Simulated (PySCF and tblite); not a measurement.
Results of a calculation; reference values are marked as such.
**C₃H₆O, numbered as in [CH3:1][CH2:2][CH:3]=[O:4]: conformational analysis**

Conformers came from 90 starts (ETKDG and KDG, MMFF94s, GFN2-xTB); geometries are PBE0-D3(BJ)/def2-SVP. Free energies are PBE0-D3(BJ)/def2-TZVP single points with GFN2-xTB rigid-rotor and vibrational terms (modes under about 100 cm⁻¹ blended into free rotors). Symmetry numbers and mirror images are counted. Conformers within 4 kcal/mol (GFN2-xTB free energy) were kept, 5 at most. GIAO shieldings: PBE0/pcSseg-1. Shifts are against TMS (¹H), TMS (¹³C) at the same level. Run with PySCF (density fitting) and tblite.

Torsions listed: C1–C2–C3–O4. Of a mirror pair one member is shown.

```json
{"conformer": "1", "shape": "0°", "symmetry": "Cs", "E(GFN2) kcal/mol": "0.02", "E(DFT) kcal/mol": "0.00", "G(298.15 K) kcal/mol": "0.00", "weight %": "80.2", "dipole D": "2.71"}
{"conformer": "2", "shape": "130°", "symmetry": "C1 (pair)", "E(GFN2) kcal/mol": "0.00", "E(DFT) kcal/mol": "1.13", "G(298.15 K) kcal/mol": "0.83", "weight %": "19.8", "dipole D": "2.91"}
```

Weights (%) against temperature:

```csv
T (K),1,2,S(mix) cal/mol/K
250,85.3,14.7,1.03
273.15,82.8,17.2,1.15
298.15,80.2,19.8,1.26
323.15,77.8,22.2,1.36
373.15,73.5,26.5,1.51
```

Averaged shifts at 298.15 K. ¹H: 9.82 (H3, 1H), 2.24 (H2, 2H), 1.06 (H1, 3H) ppm. ¹³C: 204.4 (C3), 41.7 (C2), 7.3 (C1) ppm.

Coordinates of conformer 1 (Å):

```xyz
10

C    -1.138    0.187    0.257
C     0.089   -0.319   -0.474
C     1.392    0.099    0.147
O     1.494    0.768    1.140
H    -2.061   -0.157   -0.232
H    -1.152    1.286    0.286
H    -1.147   -0.163    1.299
H     0.114    0.016   -1.528
H     0.108   -1.424   -0.538
H     2.306   -0.266   -0.393
```

Coordinates of conformer 2 (Å):

```xyz
10

C    -1.141   -0.123    0.202
C     0.158    0.521   -0.268
C     1.353   -0.361   -0.041
O     2.183   -0.631   -0.866
H    -1.986    0.574    0.100
H    -1.082   -0.421    1.261
H    -1.375   -1.023   -0.387
H     0.339    1.450    0.306
H     0.130    0.793   -1.334
H     1.430   -0.774    1.004
```

Shifts are unscaled: against experiment ¹³C can be off by 15 ppm or more and ¹H by 0.8 ppm.

Search and properties took 30 s on 1 thread of Arm Neoverse N1 (shared host) (rough), launched as `OMP_NUM_THREADS=1 python ens_run.py task.json out`.
